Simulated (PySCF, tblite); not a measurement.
# C4H4N2: protonation, NMR shifts

Wanted: protonation, NMR shifts for C4H4N2 (`c1cncnc1`).

Computed with tblite 0.8.0 and PySCF 2.14.0 and routines of our own; the level stands in each step. Atoms count from 0.

## 1. The starting structure

10 atoms, charge 0, multiplicity 1; geometry from: start built from the parent or by distance geometry.

## 2. Optimising the geometry with GFN2-xTB

The job: settings as JSON, then the geometry in Å.

```
{"job": {"kind": "relax", "xc": "GFN2-xTB", "basis": "xTB"}, "charge": 0, "multiplicity": 1}
C     -1.146800     0.077700    -0.004300
C     -0.524700    -1.128800    -0.028600
N      0.866900    -1.214300    -0.003400
C      1.610000    -0.081700    -0.021900
N      0.975500     1.088200     0.016400
C     -0.373300     1.206900    -0.002500
H     -2.245800     0.131100    -0.009300
H     -1.050800    -2.075100    -0.005000
H      2.705600    -0.189000    -0.003500
H     -0.798800     2.194400     0.016900
```

Run with:

```console
$ OMP_NUM_THREADS=1 python redox_run.py task.json out
```

One launch serves the whole session: the jobs run in the order shown.

Output:

```text
step      E/eV     max force
  0    -446.46219    3.684
  1    -446.72801    1.556
  2    -446.80408    1.340
  3    -446.86768    0.515
  4    -446.87796    0.352
  5    -446.88389    0.184
  6    -446.88624    0.154
  7    -446.88754    0.106
  8    -446.88803    0.071
  9    -446.88825    0.038
 10    -446.88835    0.031
 11    -446.88841    0.023
 12    -446.88847    0.021
 13    -446.88850    0.013
 14    -446.88851    0.007
```

Relaxation path:

```
step  energy from step 0 (eV)  largest force (eV/Å)
   0                   0.0000                3.6844
   1                  -0.2658                1.5563
   2                  -0.3419                1.3404
   3                  -0.4055                0.5153
   4                  -0.4158                0.3521
   5                  -0.4217                0.1841
   6                  -0.4240                0.1538
   7                  -0.4253                0.1058
   8                  -0.4258                0.0711
   9                  -0.4261                0.0383
  10                  -0.4262                0.0308
  11                  -0.4262                0.0229
  12                  -0.4263                0.0206
  13                  -0.4263                0.0128
  14                  -0.4263                0.0066
```

Close pairs (by a distance rule), those that changed most:

```
 bond  before (Å)  after (Å)  change (Å)
C1–N2       1.394      1.324      -0.071
N2–C3       1.355      1.321      -0.034
N4–C5       1.354      1.324      -0.030
C0–C1       1.358      1.388      +0.030
C0–H6       1.100      1.078      -0.023
C0–C5       1.369      1.388      +0.019
C3–H8       1.101      1.083      -0.018
C3–N4       1.331      1.320      -0.011
```

The final coordinates are the input of the step that follows.

## 3. Vibrational analysis with GFN2-xTB

The job: settings as JSON, then the geometry in Å.

```
{"job": {"kind": "ir", "xc": "GFN2-xTB", "basis": "xTB"}, "charge": 0, "multiplicity": 1}
C     -1.137613     0.070902    -0.006775
C     -0.476246    -1.149252    -0.012013
N      0.844870    -1.232544    -0.012634
C      1.509974    -0.091756    -0.005567
N      0.989233     1.121683     0.004955
C     -0.332048     1.200882     0.004542
H     -2.213257     0.137060    -0.009724
H     -1.010805    -2.090967    -0.014664
H      2.590569    -0.157668    -0.007478
H     -0.746913     2.200969     0.014303
```

Output:

```text
mode    cm-1     km/mol
  1     285.1      3.40
  2     355.6      0.00
  3     601.1     11.58
  4     641.5      5.79
  5     702.1     25.24
  6     769.4      0.81
  7     908.7      1.23
  8     932.9      0.33
  9     933.9      0.00
 10    1016.1     12.55
 11    1094.8      3.27
 12    1096.2      2.70
 13    1143.3      0.78
 14    1194.3      6.24
 15    1229.4      2.11
 16    1265.1      0.00
 17    1377.5     11.09
 18    1421.1      1.41
 19    1559.1     61.73
 20    1565.9    138.52
 21    3048.7     43.24
 22    3050.9     11.33
 23    3059.4     21.26
 24    3104.5     27.44
ZPE 193.536  H(298)-E 207.687  G(298)-E 122.984 kJ/mol  S 284.10 J/(mol K)
```

The strongest bands and the atoms that carry them (share of the mass-weighted mode):

```
cm⁻¹  km/mol                               atoms
 601    11.6  N4 24 %, N2 24 %, C5 19 %, C1 19 %
 702    25.2  H8 16 %, H9 14 %, H7 14 %, C0 14 %
1016    12.6  N2 23 %, N4 23 %, C0 13 %, C1 13 %
1559    61.7  C1 29 %, C5 28 %, N4 15 %, N2 15 %
1566   138.5  C3 32 %, C0 24 %, C5 12 %, C1 11 %
3049    43.2                    H7 68 %, H9 25 %
3059    21.3                             H8 93 %
3104    27.4                             H6 91 %
```

## 4. Relaxing the molecule at PBE0-D3(BJ)/def2-SVP

Settings changed since step 3:

```diff
@@ -1,2 +1,2 @@
-{"job": {"kind": "ir", "xc": "GFN2-xTB", "basis": "xTB"}, "charge": 0, "multiplicity": 1}
+{"job": {"xc": "PBE0", "basis": "def2-SVP", "d3": "d3bj", "grid": 1, "kind": "geom"}, "charge": 0, "multiplicity": 1}
 C     -1.137613     0.070902    -0.006775
```

Output:

```text
step   0  E = -263.82904451  max force = 0.010390
step   1  E = -263.82999624  max force = 0.001642
step   2  E = -263.83000244  max force = 0.000259
optimisation converged
```

Run time: 7 s. Hardware: 1 thread of Intel Xeon 6975P-C, shared host.

The steps of the relaxation:

```
step  energy from step 0 (eV)  largest force component (eV/Å)
   0                   0.0000                          0.5343
   1                  -0.0259                          0.0844
   2                  -0.0261                          0.0133
```

Distances of close pairs at the start and the end, largest changes first:

```
 bond  before (Å)  after (Å)  change (Å)
C3–H8       1.083      1.097      +0.014
C5–H9       1.083      1.097      +0.014
C0–H6       1.078      1.091      +0.014
C1–H7       1.083      1.097      +0.014
N2–C3       1.321      1.330      +0.010
C3–N4       1.320      1.330      +0.010
N4–C5       1.324      1.330      +0.007
C1–N2       1.324      1.330      +0.007
```

The next job starts from the end point, and lists it.

```
                         at the end point                value
  point group (found at 0.08 Å tolerance)                  C2v
rotational constants (GHz, main isotopes)  6.302, 6.119, 3.105
                        dipole moment (D)                 2.28
```

## 5. Harmonic vibrations (C4H4N2): PBE0-D3(BJ)/def2-SVP

The job: settings as JSON, then the geometry in Å.

```
{"job": {"xc": "PBE0", "basis": "def2-SVP", "d3": "d3bj", "grid": 2, "kind": "hessian"}, "charge": 0, "multiplicity": 1}
C     -1.136039     0.073216    -0.003816
C     -0.477205    -1.153823    -0.012825
N      0.850027    -1.244904    -0.013773
C      1.519744    -0.095683    -0.005505
N      1.001046     1.129011     0.003607
C     -0.327045     1.206891     0.004456
H     -2.225332     0.142404    -0.003124
H     -1.038391    -2.095913    -0.019576
H      2.614343    -0.165153    -0.006150
H     -0.764533     2.212422     0.011912
```

Output:

```text
coarse grid: 8952 points
cycle   1  E = -263.7698970158  dE =  1.017e+00  |g| = 3.409e-01  |ddm| = 3.595e+00
cycle   2  E = -263.7539094635  dE =  1.599e-02  |g| = 4.544e-01  |ddm| = 7.607e-01
cycle   3  E = -263.7981138372  dE = -4.420e-02  |g| = 4.946e-02  |ddm| = 3.931e-01
cycle   4  E = -263.7984614214  dE = -3.476e-04  |g| = 2.905e-02  |ddm| = 5.851e-02
cycle   5  E = -263.7986726638  dE = -2.112e-04  |g| = 8.288e-03  |ddm| = 3.673e-02
cycle   6  E = -263.7986912828  dE = -1.862e-05  |g| = 2.016e-03  |ddm| = 1.011e-02
cycle   7  E = -263.7986922507  dE = -9.679e-07  |g| = 4.198e-04  |ddm| = 2.044e-03
final grid: 88304 points
cycle   8  E = -263.8300214421  dE = -2.160e-05  |g| = 5.145e-03  |ddm| = 2.305e-02
cycle   9  E = -263.8300214694  dE = -2.724e-08  |g| = 5.413e-03  |ddm| = 1.072e-02
cycle  10  E = -263.8300283914  dE = -6.922e-06  |g| = 1.058e-03  |ddm| = 5.627e-03
cycle  11  E = -263.8300286569  dE = -2.655e-07  |g| = 2.344e-04  |ddm| = 1.112e-03
cycle  12  E = -263.8300286689  dE = -1.202e-08  |g| = 8.512e-05  |ddm| = 2.555e-04
cycle  13  E = -263.8300286704  dE = -1.530e-09  |g| = 2.194e-05  |ddm| = 8.121e-05
cycle  14  E = -263.8300286706  dE = -1.316e-10  |g| = 3.379e-06  |ddm| = 2.665e-05
cycle  15  E = -263.8300286706  dE = -2.331e-12  |g| = 1.763e-06  |ddm| = 3.677e-06
converged SCF energy = -263.8300286706

mode    cm-1
  1     350.7
  2     413.9
  3     630.6
  4     700.2
  5     742.9
  6     834.0
  7     994.1
  8    1008.4
  9    1028.9
 10    1037.1
 11    1091.7
 12    1097.9
 13    1178.7
 14    1244.4
 15    1317.3
 16    1383.3
 17    1459.9
 18    1506.5
 19    1659.8
 20    1667.9
 21    3178.3
 22    3180.9
 23    3189.2
 24    3238.3
ZPE 204.172  H(298)-E 217.591  G(298)-E 134.050 kJ/mol  S 280.20 J/(mol K)
```

It took 96 s on 1 thread of Intel Xeon 6975P-C, shared host; peak memory 1.5 GiB.

Zero-point energy 204.17 kJ/mol (xTB gave 193.54).

## 6. Single point (C₄H₄N₂): wB97X-D3(BJ)/def2-TZVP

Geometry: PBE0-D3(BJ)/def2-SVP.

Settings changed since step 5:

```diff
@@ -1,2 +1,2 @@
-{"job": {"xc": "PBE0", "basis": "def2-SVP", "d3": "d3bj", "grid": 2, "kind": "hessian"}, "charge": 0, "multiplicity": 1}
+{"job": {"kind": "sp", "xc": "wB97X", "basis": "def2-TZVP", "d3": "d3bj", "grid": 2}, "charge": 0, "multiplicity": 1}
 C     -1.136039     0.073216    -0.003816
```

Output:

```text
coarse grid: 8952 points
cycle   1  E = -264.4882446598  dE =  1.326e+00  |g| = 4.437e-01  |ddm| = 2.572e+00
cycle   2  E = -264.5088970793  dE = -2.065e-02  |g| = 4.071e-01  |ddm| = 5.322e-01
cycle   3  E = -264.5388135948  dE = -2.992e-02  |g| = 4.429e-02  |ddm| = 2.194e-01
cycle   4  E = -264.5393128357  dE = -4.992e-04  |g| = 2.405e-02  |ddm| = 8.410e-02
cycle   5  E = -264.5394576909  dE = -1.449e-04  |g| = 7.701e-03  |ddm| = 2.898e-02
cycle   6  E = -264.5394766914  dE = -1.900e-05  |g| = 2.176e-03  |ddm| = 1.273e-02
cycle   7  E = -264.5394788756  dE = -2.184e-06  |g| = 1.064e-03  |ddm| = 4.769e-03
final grid: 88304 points
cycle   8  E = -264.5193783440  dE = -4.136e-05  |g| = 2.069e-03  |ddm| = 3.903e-02
cycle   9  E = -264.5193791953  dE = -8.513e-07  |g| = 1.041e-03  |ddm| = 3.693e-03
cycle  10  E = -264.5193794109  dE = -2.156e-07  |g| = 3.399e-04  |ddm| = 9.033e-04
cycle  11  E = -264.5193794377  dE = -2.673e-08  |g| = 1.518e-04  |ddm| = 4.599e-04
cycle  12  E = -264.5193794428  dE = -5.179e-09  |g| = 1.993e-05  |ddm| = 1.048e-04
converged SCF energy = -264.5193794428
```

It took 6.8 s on 1 thread of Intel Xeon 6975P-C, shared host; peak memory 0.69 GiB.

## 7. Optimising the geometry with GFN2-xTB

This step treats C₄H₅N₂+, `c1cnc[nH+]c1`.

The job: settings as JSON, then the geometry in Å.

```
{"job": {"kind": "relax", "xc": "GFN2-xTB", "basis": "xTB"}, "charge": 1, "multiplicity": 1}
C     -1.119800     0.067100    -0.009100
C     -0.487900    -1.145200    -0.035800
N      0.867500    -1.252500    -0.010600
C      1.517300    -0.081100    -0.026100
N      0.997800     1.125200     0.014900
C     -0.338000     1.205200    -0.004300
H     -2.224900     0.148200    -0.014100
H     -1.026900    -2.086900    -0.014600
H      2.623400    -0.172000    -0.007400
H     -0.773900     2.209700     0.017200
H      1.368800    -2.133700     0.128900
```

Output:

```text
step      E/eV     max force
  0    -448.81268    1.925
  1    -448.91256    0.942
  2    -448.94515    0.676
  3    -448.97209    0.350
  4    -448.98229    0.305
  5    -448.98778    0.190
  6    -448.99031    0.123
  7    -448.99163    0.083
  8    -448.99230    0.074
  9    -448.99295    0.066
 10    -448.99362    0.068
 11    -448.99407    0.056
 12    -448.99428    0.044
 13    -448.99444    0.047
 14    -448.99466    0.050
 15    -448.99493    0.055
 16    -448.99517    0.044
 17    -448.99532    0.028
 18    -448.99541    0.029
 19    -448.99547    0.023
 20    -448.99551    0.020
 21    -448.99553    0.014
 22    -448.99556    0.017
 23    -448.99559    0.018
 24    -448.99561    0.020
 25    -448.99564    0.017
 26    -448.99567    0.022
 27    -448.99571    0.024
 28    -448.99575    0.022
 29    -448.99579    0.015
 30    -448.99580    0.014
 31    -448.99582    0.015
 32    -448.99583    0.014
 33    -448.99585    0.013
 34    -448.99585    0.007
```

Step by step: (not every step is listed)

```
step  energy from step 0 (eV)  largest force (eV/Å)
   0                   0.0000                1.9250
   1                  -0.0999                0.9421
   2                  -0.1325                0.6756
   3                  -0.1594                0.3501
   4                  -0.1696                0.3049
   5                  -0.1751                0.1899
   6                  -0.1776                0.1229
   7                  -0.1789                0.0832
   8                  -0.1796                0.0739
  10                  -0.1809                0.0684
  12                  -0.1816                0.0443
  14                  -0.1820                0.0504
  16                  -0.1825                0.0440
  18                  -0.1827                0.0287
  20                  -0.1828                0.0205
  22                  -0.1829                0.0168
  24                  -0.1829                0.0203
  26                  -0.1830                0.0217
  28                  -0.1831                0.0220
  29                  -0.1831                0.0149
  30                  -0.1831                0.0139
  31                  -0.1831                0.0152
  32                  -0.1832                0.0137
  33                  -0.1832                0.0128
  34                  -0.1832                0.0068
```

Distances of close pairs at the start and the end, largest changes first:

```
 bond  before (Å)  after (Å)  change (Å)
C0–H6       1.108      1.078      -0.030
C3–H8       1.110      1.083      -0.027
C1–N2       1.360      1.340      -0.020
C0–C5       1.381      1.397      +0.016
C3–N4       1.314      1.299      -0.015
C0–C1       1.367      1.382      +0.015
N4–C5       1.338      1.325      -0.013
C5–H9       1.095      1.083      -0.013
```

The end geometry stands in the next job.

## 8. Infrared spectrum with GFN2-xTB

The job: settings as JSON, then the geometry in Å.

```
{"job": {"kind": "ir", "xc": "GFN2-xTB", "basis": "xTB"}, "charge": 1, "multiplicity": 1}
C     -1.135033     0.056917    -0.007978
C     -0.500412    -1.170572     0.004329
N      0.839139    -1.209083     0.014208
C      1.555155    -0.069122     0.013446
N      0.998619     1.104926     0.002494
C     -0.323828     1.194092    -0.007977
H     -2.211213     0.126795    -0.016205
H     -1.040865    -2.107753     0.006329
H      2.636445    -0.128818     0.022282
H     -0.733271     2.196193    -0.015660
H      1.318487    -2.109461     0.023736
```

Output:

```text
mode    cm-1     km/mol
  1     235.9      3.97
  2     360.6      7.34
  3     589.9      3.88
  4     625.6      1.22
  5     664.2     83.10
  6     746.1     50.18
  7     851.8     16.48
  8     898.8      0.36
  9     929.0      0.77
 10     943.8      0.57
 11     994.3     14.44
 12    1071.9     16.01
 13    1083.2      0.18
 14    1098.4     13.35
 15    1168.4      8.54
 16    1207.8      0.16
 17    1227.9      4.01
 18    1273.5      2.33
 19    1379.1     12.43
 20    1433.1     23.00
 21    1522.9     77.83
 22    1563.2    107.01
 23    3063.9     25.57
 24    3070.7     18.44
 25    3074.8     11.01
 26    3113.9     17.97
 27    3295.9    116.48
ZPE 224.232  H(298)-E 238.893  G(298)-E 151.444 kJ/mol  S 293.31 J/(mol K)
```

The strongest bands and the atoms that carry them (share of the mass-weighted mode):

```
cm⁻¹  km/mol                               atoms
 664    83.1  N2 17 %, H8 16 %, H9 15 %, H7 13 %
 746    50.2          H10 33 %, H6 18 %, C1 12 %
1433    23.0  C3 19 %, C1 13 %, N4 12 %, C0 12 %
1523    77.8           C5 32 %, N2 20 %, C0 18 %
1563   107.0  C1 27 %, N4 23 %, C3 21 %, C0 18 %
3064    25.6                             H8 92 %
3071    18.4                             H9 91 %
3296   116.5                            H10 93 %
```

## 9. Optimising the geometry at PBE0-D3(BJ)/def2-SVP

This step treats C₄H₅N₂+, `c1cnc[nH+]c1`.

Settings changed since step 8:

```diff
@@ -1,2 +1,2 @@
-{"job": {"kind": "ir", "xc": "GFN2-xTB", "basis": "xTB"}, "charge": 1, "multiplicity": 1}
+{"job": {"xc": "PBE0", "basis": "def2-SVP", "d3": "d3bj", "grid": 1, "kind": "geom"}, "charge": 1, "multiplicity": 1}
 C     -1.135033     0.056917    -0.007978
```

Output:

```text
step   0  E = -264.18363226  max force = 0.009364
step   1  E = -264.18464199  max force = 0.002316
step   2  E = -264.18466004  max force = 0.000116
step   3  E = -264.18465840  max force = 0.000087
optimisation converged
```

It took 10 s on 1 thread of Intel Xeon 6975P-C, shared host.

Along the way:

```
step  energy from step 0 (eV)  largest force component (eV/Å)
   0                   0.0000                          0.4815
   1                  -0.0275                          0.1191
   2                  -0.0280                          0.0060
   3                  -0.0279                          0.0045
```

Close pairs (by a distance rule), those that changed most:

```
 bond  before (Å)  after (Å)  change (Å)
C5–H9       1.083      1.096      +0.013
C0–H6       1.078      1.091      +0.013
C3–H8       1.083      1.095      +0.012
C1–H7       1.082      1.092      +0.011
N4–C5       1.325      1.334      +0.009
C3–N4       1.299      1.307      +0.007
C1–N2       1.340      1.347      +0.007
C0–C5       1.397      1.400      +0.003
```

The final coordinates are the input of the step that follows.

```
                         at the end point                value
  point group (found at 0.08 Å tolerance)                   Cs
rotational constants (GHz, main isotopes)  6.051, 5.933, 2.996
```

## 10. Harmonic vibrations (C4H5N2+): PBE0-D3(BJ)/def2-SVP

The job: settings as JSON, then the geometry in Å.

```
{"job": {"xc": "PBE0", "basis": "def2-SVP", "d3": "d3bj", "grid": 2, "kind": "hessian"}, "charge": 1, "multiplicity": 1}
C     -1.136401     0.069278    -0.007455
C     -0.518907    -1.165071     0.003644
N      0.827284    -1.203085     0.014021
C      1.566959    -0.074378     0.013792
N      1.022478     1.113352     0.003537
C     -0.309044     1.198926    -0.007070
H     -2.224540     0.150324    -0.016139
H     -1.050629    -2.119383     0.004584
H      2.656420    -0.188081     0.022632
H     -0.735413     2.208180    -0.015637
H      1.304979    -2.106550     0.022264
```

Output:

```text
coarse grid: 9568 points
cycle   1  E = -264.1086565752  dE =  1.376e+00  |g| = 4.021e-01  |ddm| = 3.643e+00
cycle   2  E = -264.0387259238  dE =  6.993e-02  |g| = 6.846e-01  |ddm| = 1.058e+00
cycle   3  E = -264.1530870667  dE = -1.144e-01  |g| = 8.100e-02  |ddm| = 6.346e-01
cycle   4  E = -264.1541916606  dE = -1.105e-03  |g| = 4.216e-02  |ddm| = 1.006e-01
cycle   5  E = -264.1546489685  dE = -4.573e-04  |g| = 9.752e-03  |ddm| = 4.795e-02
cycle   6  E = -264.1546726280  dE = -2.366e-05  |g| = 3.025e-03  |ddm| = 1.122e-02
cycle   7  E = -264.1546748352  dE = -2.207e-06  |g| = 8.123e-04  |ddm| = 3.137e-03
final grid: 93680 points
cycle   8  E = -264.1846800068  dE = -2.384e-05  |g| = 6.272e-03  |ddm| = 2.296e-02
cycle   9  E = -264.1846774732  dE =  2.534e-06  |g| = 7.415e-03  |ddm| = 1.185e-02
cycle  10  E = -264.1846896814  dE = -1.221e-05  |g| = 1.273e-03  |ddm| = 6.499e-03
cycle  11  E = -264.1846900844  dE = -4.030e-07  |g| = 2.367e-04  |ddm| = 1.285e-03
cycle  12  E = -264.1846900969  dE = -1.249e-08  |g| = 9.941e-05  |ddm| = 2.708e-04
cycle  13  E = -264.1846900990  dE = -2.129e-09  |g| = 2.071e-05  |ddm| = 8.654e-05
cycle  14  E = -264.1846900991  dE = -1.133e-10  |g| = 4.802e-06  |ddm| = 2.464e-05
cycle  15  E = -264.1846900991  dE = -5.684e-12  |g| = 2.570e-06  |ddm| = 5.720e-06
converged SCF energy = -264.1846900991

mode    cm-1
  1     324.5
  2     413.6
  3     621.7
  4     680.6
  5     691.9
  6     799.6
  7     886.1
  8     979.5
  9    1022.8
 10    1029.7
 11    1047.0
 12    1082.1
 13    1095.9
 14    1139.5
 15    1220.3
 16    1294.3
 17    1367.4
 18    1402.3
 19    1493.1
 20    1571.9
 21    1664.5
 22    1712.2
 23    3218.6
 24    3230.3
 25    3251.3
 26    3262.7
 27    3563.7
ZPE 239.655  H(298)-E 253.440  G(298)-E 167.474 kJ/mol  S 288.33 J/(mol K)
```

Run time: 2 min. Hardware: 1 thread of Intel Xeon 6975P-C, shared host; peak memory 1.6 GiB.

Zero-point energy 239.66 kJ/mol (xTB gave 224.23).

## 11. Single point (C4H5N2+): wB97X-D3(BJ)/def2-TZVP

Geometry: PBE0-D3(BJ)/def2-SVP.

Settings changed since step 10:

```diff
@@ -1,2 +1,2 @@
-{"job": {"xc": "PBE0", "basis": "def2-SVP", "d3": "d3bj", "grid": 2, "kind": "hessian"}, "charge": 1, "multiplicity": 1}
+{"job": {"kind": "sp", "xc": "wB97X", "basis": "def2-TZVP", "d3": "d3bj", "grid": 2}, "charge": 1, "multiplicity": 1}
 C     -1.136401     0.069278    -0.007455
```

Output:

```text
coarse grid: 9568 points
cycle   1  E = -264.8125816885  dE =  1.744e+00  |g| = 5.300e-01  |ddm| = 2.592e+00
cycle   2  E = -264.8388042001  dE = -2.622e-02  |g| = 5.195e-01  |ddm| = 6.882e-01
cycle   3  E = -264.8934246768  dE = -5.462e-02  |g| = 7.907e-02  |ddm| = 3.085e-01
cycle   4  E = -264.8946681960  dE = -1.244e-03  |g| = 3.195e-02  |ddm| = 7.955e-02
cycle   5  E = -264.8949151792  dE = -2.470e-04  |g| = 6.393e-03  |ddm| = 3.327e-02
cycle   6  E = -264.8949272075  dE = -1.203e-05  |g| = 2.104e-03  |ddm| = 8.780e-03
cycle   7  E = -264.8949289361  dE = -1.729e-06  |g| = 8.615e-04  |ddm| = 3.306e-03
final grid: 93680 points
cycle   8  E = -264.8737050911  dE = -4.582e-05  |g| = 2.290e-03  |ddm| = 3.912e-02
cycle   9  E = -264.8737061165  dE = -1.025e-06  |g| = 1.417e-03  |ddm| = 3.434e-03
cycle  10  E = -264.8737064889  dE = -3.724e-07  |g| = 4.109e-04  |ddm| = 9.314e-04
cycle  11  E = -264.8737065401  dE = -5.116e-08  |g| = 1.875e-04  |ddm| = 4.008e-04
cycle  12  E = -264.8737065502  dE = -1.018e-08  |g| = 4.789e-05  |ddm| = 1.547e-04
cycle  13  E = -264.8737065522  dE = -1.933e-09  |g| = 2.742e-05  |ddm| = 8.349e-05
converged SCF energy = -264.8737065522
```

It took 7.9 s on 1 thread of Intel Xeon 6975P-C, shared host; peak memory 0.7 GiB.

(Continued in part 2 of 2.)
